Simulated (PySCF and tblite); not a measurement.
Results of a calculation; reference values are marked as such.
C3H4O2, numbered as in [CH2:1]=[CH:2][O:3][CH:4]=[O:5].

Search: ETKDG and KDG, MMFF94s, GFN2-xTB, 90 starts; geometries at PBE0-D3(BJ)/def2-SVP. Free energies are CAM-B3LYP-D3(BJ)/def2-TZVP single points with GFN2-xTB rigid-rotor and vibrational terms (modes under about 100 cm⁻¹ blended into free rotors). Symmetry numbers and mirror images are counted. Conformers within 3 kcal/mol (GFN2-xTB free energy) were kept, 8 at most. GIAO shieldings: PBE0/pcSseg-2. Shifts are against TMS (¹H), TMS (¹³C) at the same level; of two unlike H on one atom, a is the less shielded. (PySCF 2.14, tblite 0.8.)

Q: What shifts does this protocol give at 298.15 K under fast conformational exchange?

A: ¹H: 8.04 (H2, 1H), 7.93 (H4, 1H), 5.19 (H1a, 1H), 4.82 (H1b, 1H) ppm. ¹³C: 163.5 (C4), 150.5 (C2), 105.2 (C1) ppm.

Q: How do the conformers differ?

A: Torsions listed: C1–C2–O3–C4, C2–O3–C4–O5.
```tsv
conformer	shape	weight %
1	179°, 0°	99.0
2	2°, 0°	1.0
```

```json
{"signal": "H1a", "1": "5.18", "2": "6.63", "average": "5.19"}
{"signal": "H1b", "1": "4.82", "2": "5.04", "average": "4.82"}
{"signal": "H2", "1": "8.05", "2": "6.49", "average": "8.04"}
{"signal": "H4", "1": "7.92", "2": "8.14", "average": "7.93"}
{"signal": "C1", "1": "105.2", "2": "113.4", "average": "105.2"}
{"signal": "C2", "1": "150.5", "2": "155.0", "average": "150.5"}
{"signal": "C4", "1": "163.5", "2": "166.1", "average": "163.5"}
```

Q: Which signal moves most, for its nucleus, between 150 and 400 K through the change of populations alone?

A: H2: 8.05 ppm at 150 K, 8.05 ppm at 200 K, 8.04 ppm at 250 K, 8.04 ppm at 298.15 K, 8.00 ppm at 400 K.

Shifts are unscaled: against experiment ¹³C can be off by 15 ppm or more and ¹H by 0.8 ppm.

Cost: the calculation behind this (9 atoms in its input) took 87 s of wall time on one thread of Arm Neoverse V2. The host was shared with other jobs.
